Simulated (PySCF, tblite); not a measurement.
# C₃H₄N₂S: diradical character, part 4 of 4

tblite 0.8.0 and PySCF 2.14.0. Atoms count from 0.

## 18. Diradical character: HF/def2-SVP, X2C, grid 0, other SCF options, geometry of multiplicity 1

Job settings and geometry (Å):

```
{"job": {"kind": "bs", "xc": "HF", "basis": "def2-SVP", "rks": true, "grid": 0, "x2c": true, "scf": {"diis_space": 4, "max_cycle": 96}}, "charge": 0, "high_spin_multiplicity": 3}
C     -1.488494    -0.938262     0.274230
N     -1.509475     0.425762     0.253026
C     -0.268503     1.010496     0.150320
C      0.619912    -0.022021     0.103638
S      2.354776    -0.010249    -0.116755
N     -0.158658    -1.170540     0.174678
H     -2.376888     0.942622     0.304085
H     -0.092079     2.082298     0.119695
H      2.701884    -0.208875     1.177907
H      0.235390    -2.102021     0.142819
```

With the program's defaults for keys left out, this is: HF/def2-SVP high-spin, broken-symmetry and restricted single points, scalar X2C, gas phase.

What it wrote:

```text
high-spin state, multiplicity 3
final grid: 9488 points
cycle   1  E = -622.7461199733  dE =  1.966e+00  |g| = 4.321e-01  |ddm| = 3.372e+00
cycle   2  E = -622.8592851567  dE = -1.132e-01  |g| = 2.991e-01  |ddm| = 1.429e+00
cycle   3  E = -622.9110956755  dE = -5.181e-02  |g| = 7.753e-02  |ddm| = 4.125e-01
cycle   4  E = -622.9284333746  dE = -1.734e-02  |g| = 4.911e-02  |ddm| = 5.011e-01
cycle   5  E = -622.9369052181  dE = -8.472e-03  |g| = 3.149e-02  |ddm| = 3.780e-01
cycle   6  E = -622.9403128932  dE = -3.408e-03  |g| = 1.669e-02  |ddm| = 2.628e-01
cycle   7  E = -622.9412581056  dE = -9.452e-04  |g| = 9.900e-03  |ddm| = 1.398e-01
cycle   8  E = -622.9415445247  dE = -2.864e-04  |g| = 5.640e-03  |ddm| = 7.644e-02
cycle   9  E = -622.9416089631  dE = -6.444e-05  |g| = 3.821e-03  |ddm| = 2.009e-02
cycle  10  E = -622.9416534558  dE = -4.449e-05  |g| = 2.253e-03  |ddm| = 2.492e-02
cycle  11  E = -622.9416677497  dE = -1.429e-05  |g| = 1.350e-03  |ddm| = 1.290e-02
cycle  12  E = -622.9416716543  dE = -3.905e-06  |g| = 8.611e-04  |ddm| = 6.370e-03
cycle  13  E = -622.9416738132  dE = -2.159e-06  |g| = 5.238e-04  |ddm| = 5.865e-03
cycle  14  E = -622.9416746315  dE = -8.184e-07  |g| = 3.440e-04  |ddm| = 3.172e-03
cycle  15  E = -622.9416749136  dE = -2.820e-07  |g| = 2.744e-04  |ddm| = 1.082e-03
cycle  16  E = -622.9416752040  dE = -2.904e-07  |g| = 2.215e-04  |ddm| = 1.159e-03
cycle  17  E = -622.9416754386  dE = -2.346e-07  |g| = 1.870e-04  |ddm| = 1.059e-03
cycle  18  E = -622.9416756397  dE = -2.011e-07  |g| = 1.570e-04  |ddm| = 1.059e-03
cycle  19  E = -622.9416758483  dE = -2.086e-07  |g| = 1.278e-04  |ddm| = 1.287e-03
cycle  20  E = -622.9416759954  dE = -1.471e-07  |g| = 1.010e-04  |ddm| = 1.111e-03
cycle  21  E = -622.9416761152  dE = -1.199e-07  |g| = 7.438e-05  |ddm| = 1.283e-03
cycle  22  E = -622.9416761659  dE = -5.069e-08  |g| = 5.251e-05  |ddm| = 7.929e-04
cycle  23  E = -622.9416761915  dE = -2.562e-08  |g| = 3.668e-05  |ddm| = 7.234e-04
cycle  24  E = -622.9416761998  dE = -8.296e-09  |g| = 2.083e-05  |ddm| = 5.527e-04
converged SCF energy = -622.9416761998

broken-symmetry state, M_S = 0, start: spins of the second site flipped
final grid: 9488 points
cycle   1  E = -623.0272131542  dE = -1.001e-01  |g| = 1.002e-01  |ddm| = 6.360e-01
cycle   2  E = -623.0512215529  dE = -2.401e-02  |g| = 5.850e-02  |ddm| = 2.734e-01
cycle   3  E = -623.0645051727  dE = -1.328e-02  |g| = 3.439e-02  |ddm| = 2.554e-01
cycle   4  E = -623.0684672649  dE = -3.962e-03  |g| = 2.401e-02  |ddm| = 1.244e-01
cycle   5  E = -623.0717378659  dE = -3.271e-03  |g| = 1.480e-02  |ddm| = 1.565e-01
cycle   6  E = -623.0730486349  dE = -1.311e-03  |g| = 9.651e-03  |ddm| = 1.014e-01
cycle   7  E = -623.0737260321  dE = -6.774e-04  |g| = 6.641e-03  |ddm| = 8.301e-02
cycle   8  E = -623.0740728061  dE = -3.468e-04  |g| = 4.156e-03  |ddm| = 6.602e-02
cycle   9  E = -623.0742750645  dE = -2.023e-04  |g| = 2.753e-03  |ddm| = 6.673e-02
cycle  10  E = -623.0743239970  dE = -4.893e-05  |g| = 1.672e-03  |ddm| = 2.950e-02
cycle  11  E = -623.0743461916  dE = -2.219e-05  |g| = 1.049e-03  |ddm| = 2.566e-02
cycle  12  E = -623.0743502990  dE = -4.107e-06  |g| = 5.293e-04  |ddm| = 1.049e-02
cycle  13  E = -623.0743507695  dE = -4.705e-07  |g| = 2.910e-04  |ddm| = 7.513e-03
cycle  14  E = -623.0743509133  dE = -1.437e-07  |g| = 1.886e-04  |ddm| = 7.056e-04
cycle  15  E = -623.0743508528  dE =  6.046e-08  |g| = 1.346e-04  |ddm| = 1.357e-03
cycle  16  E = -623.0743509104  dE = -5.761e-08  |g| = 1.006e-04  |ddm| = 4.526e-04
cycle  17  E = -623.0743509383  dE = -2.790e-08  |g| = 8.517e-05  |ddm| = 2.767e-04
cycle  18  E = -623.0743509986  dE = -6.029e-08  |g| = 6.759e-05  |ddm| = 6.337e-04
cycle  19  E = -623.0743510619  dE = -6.329e-08  |g| = 5.063e-05  |ddm| = 8.900e-04
cycle  20  E = -623.0743510820  dE = -2.011e-08  |g| = 4.095e-05  |ddm| = 3.681e-04
cycle  21  E = -623.0743511085  dE = -2.643e-08  |g| = 3.052e-05  |ddm| = 6.789e-04
cycle  22  E = -623.0743511186  dE = -1.010e-08  |g| = 2.310e-05  |ddm| = 3.977e-04
cycle  23  E = -623.0743511241  dE = -5.566e-09  |g| = 1.717e-05  |ddm| = 3.840e-04
converged SCF energy = -623.0743511241

<S^2> high spin = 2.0279, broken symmetry = 0.0000
E(HS) - E(BS) = 29118.78 cm-1
J_noodleman = -29118.78 cm-1
J_unprojected = -14559.39 cm-1
J_yamaguchi = -14359.37 cm-1

restricted closed-shell singlet
final grid: 9488 points
cycle   1  E = -623.0725237220  dE = -1.100e-02  |g| = 5.308e-02  |ddm| = 2.842e-01
cycle   2  E = -623.0739311161  dE = -1.407e-03  |g| = 2.349e-02  |ddm| = 8.682e-02
cycle   3  E = -623.0742164056  dE = -2.853e-04  |g| = 1.140e-02  |ddm| = 3.634e-02
cycle   4  E = -623.0743347419  dE = -1.183e-04  |g| = 4.045e-03  |ddm| = 3.096e-02
cycle   5  E = -623.0743481852  dE = -1.344e-05  |g| = 2.053e-03  |ddm| = 9.989e-03
cycle   6  E = -623.0743507774  dE = -2.592e-06  |g| = 6.857e-04  |ddm| = 5.134e-03
cycle   7  E = -623.0743511047  dE = -3.274e-07  |g| = 2.362e-04  |ddm| = 2.348e-03
cycle   8  E = -623.0743511218  dE = -1.711e-08  |g| = 9.132e-05  |ddm| = 3.030e-04
cycle   9  E = -623.0743511260  dE = -4.150e-09  |g| = 4.130e-05  |ddm| = 1.930e-04
converged SCF energy = -623.0743511260
```

It took 10 s on 1 thread of Arm Neoverse N1, shared host; peak memory 0.55 GiB.

The broken-symmetry state collapsed to a closed shell, so its J has no meaning.

Key values:

| quantity | value |
| --- | --- |
| closed shell less high spin | -83.3 kcal/mol |

## 19. Diradical character: M06/cc-pVDZZ, geometry of multiplicity 1

The job, as its differences from that of step 18:

```diff
@@ -1,2 +1,2 @@
-{"job": {"kind": "bs", "xc": "HF", "basis": "def2-SVP", "rks": true, "grid": 0, "x2c": true, "scf": {"diis_space": 4, "max_cycle": 96}}, "charge": 0, "high_spin_multiplicity": 3}
+{"job": {"kind": "bs", "xc": "M06", "basis": "cc-pVDZZ", "rks": true, "grid": 2}, "charge": 0, "high_spin_multiplicity": 3}
 C     -1.488494    -0.938262     0.274230
```

Level: M06/cc-pVDZZ high-spin, broken-symmetry and restricted single points, gas phase.

What it wrote:

```text
KeyError: 'Basis set cc-pVDZZ does not exist'
```

Hardware: 1 thread of Arm Neoverse N1, shared host.

**What went wrong.** The input was refused with the message shown. The remedy is to check the setting that the message names.

## 20. The levels compared

J for H = −2J S1·S2; the gap is low spin less high spin (projected; unprojected where the broken-symmetry state collapsed; or NEVPT2):

| step | level | geometry | J (cm⁻¹) | gap (kcal/mol) | time |
| --- | --- | --- | --- | --- | --- |
| 5 | CASSCF and SC-NEVPT2/def2-SVP (2,2) | geometry of multiplicity 3 | -7949 | -45.5 | 7.7 s |
| 6 | CASSCF and SC-NEVPT2/def2-SVP (4,4) | geometry of multiplicity 3 | -7859 | -44.9 | 5.1 s |
| 7 | HF/def2-SVP | geometry of multiplicity 3 | -5565 | -32.4 | 4.7 s |
| 8 | PBE/def2-SVP | geometry of multiplicity 3 | – | -36.3 | 28 s |
| 9 | M06/def2-SVP | geometry of multiplicity 3 | – | -35.5 | 61 s |
| 10 | CASSCF and SC-NEVPT2/6-31G* (2,2) | geometry of multiplicity 3 | -7805 | -44.6 | 7.4 s |
| 11 | HF/def2-SVP, X2C, grid 0, other SCF options | geometry of multiplicity 3 | -5547 | -32.2 | 9.3 s |
| 13 | CASSCF and SC-NEVPT2/def2-SVP (2,2) | geometry of multiplicity 1 | – | -112.8 | 8.2 s |
| 14 | HF/def2-SVP | geometry of multiplicity 1 | – | -83.3 | 4.7 s |
| 16 | M06/def2-SVP | geometry of multiplicity 1 | – | -101.3 | 58 s |
| 17 | CASSCF and SC-NEVPT2/6-31G* (2,2) | geometry of multiplicity 1 | – | -112.6 | 7.6 s |
| 18 | HF/def2-SVP, X2C, grid 0, other SCF options | geometry of multiplicity 1 | – | -83.3 | 10 s |

CASSCF times leave out a start SCF that an earlier step had already made.

## 21. Results

This closing draws on all 4 parts.

```
                                                                                             quantity                                                                                                    value
                 J (CASSCF) (step 5, CASSCF and SC-NEVPT2/def2-SVP (2,2), geometry of multiplicity 3)                                                                                               -6390 cm⁻¹
                 J (NEVPT2) (step 5, CASSCF and SC-NEVPT2/def2-SVP (2,2), geometry of multiplicity 3)                                                                                               -7949 cm⁻¹
low less high spin (NEVPT2) (step 5, CASSCF and SC-NEVPT2/def2-SVP (2,2), geometry of multiplicity 3)                                                                                           -45.5 kcal/mol
         diradical index y0 (step 5, CASSCF and SC-NEVPT2/def2-SVP (2,2), geometry of multiplicity 3)                                                                                                     0.24
                                                                       J (geometry of multiplicity 3)  -7949 (CASSCF and SC-NEVPT2/def2-SVP (2,2)) to -5547 cm⁻¹ (HF/def2-SVP, X2C, grid 0, other SCF options)
                relaxed multiplicity 1 less 3 (PBE0-D3(BJ)/def2-SVP, unprojected, ⟨S²⟩ 0.00 and 2.01)                                                                                           -76.2 kcal/mol
                                                                                                 runs                                                                       3 failed, 0 ended on unsound input
```

In words: The spin gap (geometry of multiplicity 3) runs from -45.5 to -32.2 kcal/mol over the levels; with a spread this wide they need not describe the same pair of states. The levels (geometry of multiplicity 3) with a meaningful J put the low-spin state lower (antiferromagnetic coupling), from -7949 to -5547 cm⁻¹. In steps 13, 17 y0 is under 0.15: in the low-spin state the magnetic electrons pair up in one orbital, so J is a formal number and only the gap is given.
